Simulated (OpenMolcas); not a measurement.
# SiH4 (silane) at 3 levels

Wanted: a comparison of 3 runs (SVWN5/STO-3G, UB3LYP/STO-3G, UPBE/STO-3G) of SiH4 (silane). 

The calculation is run with OpenMolcas 26.06.

### 1 The system as given

SiH4: 5 atoms, total charge 0, spin state singlet. SMILES: `[SiH4]`. The Si1–H3 distance was set to 1.856 Å, away from the relaxed value.

Bond lengths: Si1–H2 1.485 Å, Si1–H4 1.485 Å, Si1–H5 1.485 Å. Angles: H2–Si1–H4 109.5°, H2–Si1–H5 109.5°, H4–Si1–H5 109.5°. A long bond or contact: Si1–H3 1.856 Å.

### 2 A single-point energy at SVWN5/STO-3G (run 1)

mol.xyz reads:

```xyz
5

Si     0.332792    -0.011226    -0.164146
H      1.300392    -0.699626     0.726854
H     -1.331000     0.044900     0.656000
H      0.227692    -0.751526    -1.446646
H      0.801292     1.372574    -0.428246
```

calc.input reads:

```
&GATEWAY
BasLib=$CurrDir
Coord=mol.xyz
Basis=STO-3G
Group=NoSym
&SEWARD
GridInput
Grid=UltraFine
End of Grid
&SCF
KSDFT=SVWN5
Thresholds=1e-10 1e-07 1e-07 1e-05
PrOrbitals=1 1
```

The basis set STO-3G is read from a file made from the Basis Set Exchange's data (not shown).

Command:

```sh
$ export MOLCAS_MEM=1860
$ pymolcas calc.input > calc.log
```

Log:

```text
--- Start Module: gateway ---
[...]
--- Stop Module: gateway /rc=_RC_ALL_IS_WELL_ ---
--- Start Module: seward ---
[...]
      Basis functions           13
--- Stop Module: seward /rc=_RC_ALL_IS_WELL_ ---
--- Start Module: scf ---
[...]
       Convergence after   9 Iterations
[...]
::    Total KS-DFT energy                            -287.2226921858
[...]
      Total spin, S                                     0.0000000000
[...]
      Total electronic charge=   18.000000
      Total            charge=   -0.000000
[...]
      Dipole Moment (debye):
      Origin of the operator (angstrom)=    0.3223   -0.0109   -0.1590
                   X=  2.1225E-01               Y= -7.1447E-03               Z= -1.0503E-01           Total=  2.3692E-01
      Quadrupole Moment (debye*angstrom):
[...]
--- Stop Module: scf /rc=_RC_ALL_IS_WELL_ ---
[...]
```

Wall time 2.7 s (1 thread of Arm Neoverse V2, shared host); peak memory 0.36 GiB.

### 3 The energy at UB3LYP/STO-3G (run 2)

mol.xyz is that of step 2.

calc.input reads:

```
* H4Si Kohn-Sham DFT
>>> EXPORT MOLCAS_PRINT=2

&GATEWAY
 BasLib
 $CurrDir
 Coord
 mol.xyz
 Basis
 STO-3G
 Group
 NoSym

&SEWARD
 GridInput
 Grid=UltraFine
 End of Grid

&SCF
 UHF
 KSDFT
 B3LYP
 Thresholds
 1e-10 1e-07 1e-07 1e-05
 Scramble
 0.25
 PrOrbitals
 1 1
```

The basis set STO-3G is read from a file made from the Basis Set Exchange's data (not shown).

Command:

```sh
$ export MOLCAS_MEM=1860
$ pymolcas calc.input > calc.log
```

Log:

```text
--- Start Module: gateway ---
[...]
--- Stop Module: gateway /rc=_RC_ALL_IS_WELL_ ---
--- Start Module: seward ---
[...]
      Basis functions           13
--- Stop Module: seward /rc=_RC_ALL_IS_WELL_ ---
--- Start Module: scf ---
[...]
       Convergence after  13 Iterations
[...]
::    Total KS-DFT energy                            -288.4790094505
[...]
      Total spin, S                                    -0.0000000000
[...]
      Total electronic charge=   18.000000
      Total            charge=   -0.000000
[...]
      Dipole Moment (debye):
      Origin of the operator (angstrom)=    0.3223   -0.0109   -0.1590
                   X=  2.6269E-01               Y= -8.8419E-03               Z= -1.2999E-01           Total=  2.9323E-01
      Quadrupole Moment (debye*angstrom):
[...]
--- Stop Module: scf /rc=_RC_ALL_IS_WELL_ ---
[...]
```

Wall time 5.7 s (1 thread of Arm Neoverse V2, shared host); peak memory 0.37 GiB.

### 4 A single-point energy at UPBE/STO-3G (run 3)

mol.xyz is that of step 3.

calc.input reads:

```
>>> EXPORT MOLCAS_PRINT=2
&GATEWAY
BasLib
$CurrDir
Coord
mol.xyz
Basis
STO-3G
Group
NoSym
&SEWARD
GridInput
Grid=UltraFine
End of Grid
&SCF
UHF
KSDFT
PBE
Thresholds
1e-10 1e-07 1e-07 1e-05
Scramble
0.25
PrOrbitals
1 1
```

The basis set STO-3G is read from a file made from the Basis Set Exchange's data (not shown).

Command:

```sh
$ export MOLCAS_MEM=1860
$ pymolcas calc.input > calc.log
```

Log:

```text
--- Start Module: gateway ---
[...]
--- Stop Module: gateway /rc=_RC_ALL_IS_WELL_ ---
--- Start Module: seward ---
[...]
      Basis functions           13
--- Stop Module: seward /rc=_RC_ALL_IS_WELL_ ---
--- Start Module: scf ---
[...]
       Convergence after  15 Iterations
[...]
::    Total KS-DFT energy                            -288.2957375450
[...]
      Total spin, S                                    -0.0000000000
[...]
      Total electronic charge=   18.000000
      Total            charge=   -0.000000
[...]
      Dipole Moment (debye):
      Origin of the operator (angstrom)=    0.3223   -0.0109   -0.1590
                   X=  2.5353E-01               Y= -8.5377E-03               Z= -1.2543E-01           Total=  2.8299E-01
      Quadrupole Moment (debye*angstrom):
[...]
--- Stop Module: scf /rc=_RC_ALL_IS_WELL_ ---
[...]
```

It took 5.4 s on 1 thread of Arm Neoverse V2, shared host; peak memory 0.37 GiB.

### 5 The series

| run | level | scramble | energy (Eh) | dipole moment (D) | HOMO energy (eV) | LUMO energy (eV) | wall time |
| --- | --- | --- | --- | --- | --- | --- | --- |
| 1 | SVWN5/STO-3G | – | -287.222692 | 0.24 | -5.21 | 3.88 | 2.7 s |
| 2 | UB3LYP/STO-3G | 0.25 | -288.479009 | 0.29 | -6.49 | 4.48 | 5.7 s |
| 3 | UPBE/STO-3G | 0.25 | -288.295738 | 0.28 | -5.41 | 3.64 | 5.4 s |

### 6 Summary of results

| quantity | value |
| --- | --- |
| run 3: total energy | -288.29574 Eh |
| run 3: dipole moment | 0.28 D |
| run 3: HOMO energy | -5.41 eV |
| run 3: LUMO energy | 3.64 eV |
| run 3: HOMO–LUMO gap | 9.05 eV |

The dipole moment (its size) runs from 0.24 D (SVWN5/STO-3G) to 0.29 D (UB3LYP/STO-3G). The HOMO–LUMO gap runs from 9.05 eV (UPBE/STO-3G) to 10.97 eV (UB3LYP/STO-3G). Totals of different functionals can't be ranked against each other. In runs 1, 2, 3 the basis is minimal, so the values are rough. All runs together took 14 s, the longest 5.7 s.
